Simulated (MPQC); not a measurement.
# LiNH2 (SMILES [Li][NH2]), run twice

Wanted: a single-point energy of LiNH2, PBE/STO-3G*.

Program for the calculation: MPQC 2.3.1.

### Step 1. The structure to begin with

The species is LiNH2 (4 atoms), meant as a singlet with charge 0. SMILES: `[Li][NH2]`. The shape comes from GFN2-xTB, which is rough for such elements, and wasn't checked as a minimum.

Bond lengths: Li1–N2 1.688 Å, N2–H3 1.015 Å, N2–H4 1.015 Å. Angles: Li1–N2–H3 128.4°, Li1–N2–H4 128.8°, H3–N2–H4 102.8°.

### Step 2. Try one

Input file job.in:

```
% job: H2LiN
method: RKS (xc = PBE grid = ultrafine)
checkpoint: no
molecule: (bohr)
  Li -2.95708123 -0.34787968 -0.27984954
  N  0.19696615 0.02171295 0.02042794
  H  1.32243034 1.35485804 -0.77822701
  H  1.43770364 -1.02869131 1.03764862
basis: STO-3G*
memory: 1000000000
symmetry: c1
optimise: yes
optimize: no
```

The run is started by

```bash
mpqc job.in > job.out
```

What it wrote:

```text
mpqc: syntax error at line 13
```

It took 0.06 s on 1 thread of Arm Neoverse V1, shared host.

### Step 3. What went wrong

The program refused the input.

The log says `mpqc: syntax error at line 13`. The cause is that the input text is malformed or holds a word that the program doesn't know (`optimise`).

### Step 4. Second attempt

Input file input.in:

```
% job: H2LiN
memory: 1000000000
checkpoint: no
method: KS (xc = PBE grid = ultrafine)
symmetry: c1
molecule: (bohr)
  Li -2.95708123 -0.34787968 -0.27984954
  N  0.19696615 0.02171295 0.02042794
  H  1.32243034 1.35485804 -0.77822701
  H  1.43770364 -1.02869131 1.03764862
basis: STO-3G*
```

The run is started by

```bash
mpqc -o input.out input.in
```

What it wrote:

```text
MPQC: Massively Parallel Quantum Chemistry
[...]
      CLSCF::init: total charge = 0
[...]
      nbasis = 12
[...]
      iter     1 energy =  -61.8093986921 delta = 4.55831e-01
[...]
  Integrated electron density error = 0.007735916851
  iter     1 energy =  -62.5205025585 delta = 4.59835e-01
  Integrated electron density error = 0.000394342742
  iter     2 energy =  -62.5021907132 delta = 4.61809e-02
[...]
  Integrated electron density error = 0.000001918058
  iter    12 energy =  -62.5179481994 delta = 3.21226e-05
  Integrated electron density error = 0.000001918104
  iter    13 energy =  -62.5179485883 delta = 2.26741e-04
  Integrated electron density error = 0.000001918107
  iter    14 energy =  -62.5179485911 delta = 2.09664e-05
  Integrated electron density error = 0.000001918108
  iter    15 energy =  -62.5179485914 delta = 4.98455e-06
[...]
  LUMO is     7   A =  -0.009640
  total scf energy =  -62.5179485914
Value of the MolecularEnergy:  -62.5179485914
[...]
        symmetry = c1
[...]
```

Run time: 5.4 s. Hardware: 1 thread of Arm Neoverse V1, shared host.

### Step 5. Summary of results

Level: PBE/STO-3G*.

| quantity | value |
| --- | --- |
| total energy | -62.51795 Eh |
| HOMO energy | -1.92 eV |
| LUMO energy | -0.26 eV |
| HOMO–LUMO gap | 1.65 eV |
